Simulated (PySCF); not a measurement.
## CN(OH) + 2 H₂O → CO(OH)₂ + NH₃

Level: PBE0 in the def2-TZVP basis family, all electrons, no relativity, computed in PySCF with density fitting; open shells unrestricted.

| species | state and structure | E (Eh) | ZPE (kJ/mol) | H(298 K) − H(0) (kJ/mol) | S° (J/(mol K)) |
| --- | --- | --- | --- | --- | --- |
| CN(OH) | singlet, Cs, C–N 1.153 Å, C–O 1.290 Å, O–H 0.966 Å; C–O–H 110.5°, N–C–O 176.9° | -168.52096 | 57.3 | 11.2 | 241.1 |
| H₂O | singlet, C2v, O–H 0.960 Å (×2); H–O–H 105.1° | -76.37736 | 56.5 | 9.9 | 188.7 |
| CO(OH)₂ | singlet, C2v, C–O 1.200 Å, C–O 1.331 Å (×2), O–H 0.965 Å (×2); C–O–H 106.3° (×2), O–C–O 108.9°, O–C–O 125.6° (×2) | -264.84645 | 105.4 | 12.1 | 262.7 |
| NH₃ | singlet, C3v, N–H 1.013 Å (×3); H–N–H 107.1° (×3) | -56.51312 | 90.6 | 10.0 | 192.4 |

Question: What is the electronic reaction energy?

Answer: At PBE0/def2-TZVP, ΔE = -220.3 kJ/mol from the differences of the total energies times 2625.5, downhill. 

Question: Add zero-point, thermal and entropy terms for 298.15 K and 1 bar.

Answer: ΔZPE = 25.7 and Δ[H(298) − H(0)] = -8.9 kJ/mol give ΔH° = -203.5 kJ/mol. ΔS° = -163.4 J/(mol K), so ΔG° = -203.5 − 298.15 × (-0.1634) = -155 kJ/mol. ΔG° would change sign near 1250 K if ΔH° and ΔS° stayed fixed.

Only the bonding shown was studied: isomers, or loss of a ligand pair, can lie lower.

Timing: 4 timed runs behind this (inputs of 3 to 6 atoms) took 2.6 s to 2.7 min of wall time each, on 2 to 4 threads of Arm Neoverse V1 or Arm Neoverse V2 (where recorded). Some hosts were shared, so the times are rough.
